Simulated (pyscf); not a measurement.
water (H₂O) + F–ZrH(F)–F → HO–Zr(F)(F)–F + hydrogen (H₂) (four-centre exchange; singlet surface; H–O, H–Zr broken, O–Zr, H–H formed). Single points on ωB97X-D3(BJ)/def2-SVP structures (PySCF, gas phase). Energies in eV from the separated reactants.

| level | barrier | reaction energy |
|---|---|---|
| ωB97X-D3(BJ)/def2-TZVP | [?] | -1.74 |
| PBE/def2-TZVP | -0.43 | -1.69 |
| r²SCAN/def2-TZVP | [?] | [?] |
| B3LYP-D3(BJ)/def2-TZVP | -0.32 | -1.73 |
| M06-2X/def2-TZVP | -0.33 | -1.77 |
| ωB97M-D3(BJ)/def2-TZVP | -0.25 | -1.67 |

What belongs in the gaps?


- ωB97X-D3(BJ)/def2-TZVP, barrier: -0.35
- r²SCAN/def2-TZVP, barrier: -0.48
- r²SCAN/def2-TZVP, reaction energy: -1.79

On the reactant side the descent ends in an adduct with a O–Zr contact, 0.88 eV under the separated species and 0.53 eV under the saddle at ωB97X-D3(BJ)/def2-TZVP. At ωB97X-D3(BJ), PBE, r²SCAN, B3LYP-D3(BJ), M06-2X, ωB97M-D3(BJ) the saddle lies under the separated reactants, which points to a path from their complex (located at ωB97X-D3(BJ) alone). What is counted as formed (O–Zr) is already present as a longer contact in the reactant adduct; forming that adduct is a step of its own. At the saddle there is also a short H–Zr contact that neither side keeps. This is the saddle that the search found; another between the same sides may lie lower. Elements past Kr carry the def2 core potentials, without spin-orbit coupling.
